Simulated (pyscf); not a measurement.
H₃C–In(CH₃)–SH + H₂ → H₃C–InH–CH₃ + H₂S, a four-centre exchange (singlet surface; In–S, H–H broken, H–In, H–S formed). Optimised with ωB97X-D3(BJ)/def2-SVP in PySCF. Energies in kcal/mol from the separated reactants.

Small-basis levels: PySCF, no dispersion term, spherical d functions. AM1 to PM7: differences of heats of formation from MOPAC, which are fitted to 298 K values and so differ in kind from electronic energies by zero-point and thermal terms. GFN2-xTB: tblite. Cost: rough CPU time at the saddle relative to B3LYP/6-31G*+LANL2DZ, from one job on a shared machine.

```json
[
 {"level": "HF/6-31G*+LANL2DZ", "barrier": "46.0", "reaction energy": "+19.0", "cost": "0.1"},
 {"level": "SVWN5/6-31G*+LANL2DZ", "barrier": "17.4", "reaction energy": "+24.2", "cost": "1"},
 {"level": "BP86/6-31G*+LANL2DZ", "barrier": "27.3", "reaction energy": "+24.0", "cost": "2"},
 {"level": "B3LYP/LANL2DZ", "barrier": "___", "reaction energy": "+26.4", "cost": "0.8"},
 {"level": "B3LYP/6-31G*+LANL2DZ", "barrier": "32.1", "reaction energy": "+22.7", "cost": "1"},
 {"level": "B3LYP/6-311+G**+LANL2DZ", "barrier": "28.8", "reaction energy": "+20.2", "cost": "2"},
 {"level": "PBE/def2-SVP", "barrier": "20.4", "reaction energy": "+20.7", "cost": "3"},
 {"level": "B3LYP/def2-SVP", "barrier": "26.4", "reaction energy": "+19.0", "cost": "2"},
 {"level": "GFN2-xTB", "barrier": "16.9", "reaction energy": "+14.2", "cost": "–"},
 {"level": "AM1", "barrier": "19.8", "reaction energy": "+15.6", "cost": "–"},
 {"level": "PM3", "barrier": "___", "reaction energy": "+37.3", "cost": "–"},
 {"level": "PM7", "barrier": "60.4", "reaction energy": "+57.4", "cost": "–"},
 {"level": "ωB97M-D3(BJ)/def2-TZVP", "barrier": "___", "reaction energy": "+19.7", "cost": "–"}
]
```

### Question
Fill in the missing entries.

### Answer

- B3LYP/LANL2DZ, barrier: 33.3
- PM3, barrier: 21.4
- ωB97M-D3(BJ)/def2-TZVP, barrier: 28.7

Against the last row the barrier runs from -11.8 (GFN2-xTB) to +31.7 kcal/mol (PM7). At SVWN5/6-31G*+LANL2DZ, PBE/def2-SVP, PM3 this geometry lies under one side, so the entry may be no barrier of that level: it is a single point on another level's saddle. ωB97M-D3(BJ)/def2-TZVP has limits of its own. On the product side the descent ends in an adduct with a In–S contact, 11.8 kcal/mol under the separated species and 16.1 kcal/mol under the saddle at ωB97X-D3(BJ)/def2-TZVP. What is counted as broken (In–S) persists as a longer contact in the product adduct; parting that adduct is a step of its own. One saddle was located; it need not be the lowest between these sides. In the def2 sets elements past Kr carry core potentials, without spin-orbit coupling.
